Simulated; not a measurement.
The gradient vanishes at this geometry of [CH3S]− (point group C3v).

```xyz
5

C     -0.1200    -0.0055    -0.0002
S      1.7020     0.0782     0.0032
H     -0.4973    -0.6466    -0.8054
H     -0.5115    -0.4089     0.9409
H     -0.5732     0.9830    -0.1385
```
Charge -1, spin multiplicity 1.

Problem. A frequency calculation with r2SCANh/def2-TZVPD, unrestricted follows. What does it show?

Solution. Minimum. Modes (cm⁻¹): 714, 941, 941, 1312, 1478, 1478, 2964, 3009, 3009. No other multiplicity that converged ends lower. At this point <S²> = 0.00.
